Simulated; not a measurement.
The N1–H2 bond of NH2 (SMILES [NH2]) is stretched (multiplicity 2, the rest rigid).
Geometry at rest (charge 0, multiplicity 2):
```
atom    x (Å)    y (Å)   z (Å)
----  -------  -------  ------
N     -0.0006   0.1419  0.0000
H     -0.8040  -0.5001  0.0000
H      0.8084  -0.4930  0.0000
```

Frozen-core correlation.

Run with Gaussian orbitals.

Energies above the point at 1.028 Å (the B3LYP-D3(BJ) bond length), FCI/cc-pVDZ (kcal/mol): 7.62 at 0.926 Å; 3.10 at 1.131 Å; 89.12 at 3.291 Å.

Take the last value as the depth D of a Morse curve D(1 − e^(−a(R − R₀)))², fit a and R₀ to the two near points, and test it at 1.388 and 1.800 Å.


With D = 89.1, both near points (counted from the curve's value at 1.028 Å) are met by a = 2.27 Å⁻¹ and R₀ = 1.039 Å, so k = 2Da² = 918 kcal/(mol Å²). The curve then gives 26.7 and 60.2 kcal/mol; the level itself gives 27.8 and 65.2, so Morse is off by -1.1 and -5.0.
